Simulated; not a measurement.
Job for the program: R-PBE/def2-TZVPPD on BF3 (SMILES FB(F)F) with ghost functions, monomers drawn apart or pushed together. Files ending in .json are basis or fitting sets from the Basis Set Exchange.

Input:
```yaml
crystal:
  periodic: [false, false, false]
  atoms:
    - {symbol: F, position_ang: [-0.55505574, -1.01569417, 0.57119223]}
    - {symbol: B, position_ang: [-0.06718219, 0.21498355, 0.94590464]}
    - {symbol: F, position_ang: [-0.79610066, 1.27626708, 0.45882683]}
    - {symbol: F, position_ang: [1.29214650, 0.34956323, 0.78141550]}
basis:
  gaussian:
    orbitals: def2-TZVPPD.json
    ghost_atoms:
      - {symbol: C, position_ang: [0.39335867, -0.81392626, 3.61394762]}
      - {symbol: N, position_ang: [-0.30489887, 0.24408682, 2.84508906]}
      - {symbol: H, position_ang: [1.45872525, -0.72936880, 3.41777904]}
      - {symbol: H, position_ang: [0.04431773, -1.77926516, 3.25763636]}
      - {symbol: H, position_ang: [0.19964161, -0.71578873, 4.68104211]}
      - {symbol: H, position_ang: [-0.00370595, 1.16697765, 3.14953613]}
      - {symbol: H, position_ang: [-1.30923883, 0.19716087, 3.00077010]}
hamiltonian:
  xc: {name: PBE}
scf: {lower_state_search: off}
```

It printed:

```
WARN dft: RAYON_NUM_THREADS=4 ignored (pool sized by the plan → 4); use --threads N
Functional definition: PBE
these checks for a lower state are left out or cut short: stability, starts, cluster_reference, orbital_swaps, neighbouring_geometries, increment
integrals: 0.28 GiB planned
1349 factors; their error is unknown
mean field: 2.06 GiB planned
mean field evaluation 1: about -8822.5570 eV, gradient 5.2e1 eV
mean field evaluation 2: about -8810.4665 eV, gradient 1.1e2 eV
mean field evaluation 4: about -8826.0774 eV, gradient 1.3e0 eV
mean field evaluation 8: about -8826.0748 eV, gradient 1.5e-1 eV
mean field evaluation 16: about -8826.0748 eV, gradient 6.9e-6 eV
mean field -8826.07477674 eV, -324.3522655169 hartree, gradient 6.9e-6 eV, S^2 0.000000; 0 other end points of the search recorded, 0 dependent functions left out
reference -8826.07483081 eV, -324.3522675038 hartree; 16, 16 occupied and 300, 300 virtual orbitals, 1349 factors
Total energy: -8826.07483081 eV, -324.3522675038 hartree
Checks for a lower state left out: stability, starts, cluster_reference, orbital_swaps, neighbouring_geometries, increment
```

Self-consistency was reached.

Cost: very roughly 6 core-seconds.
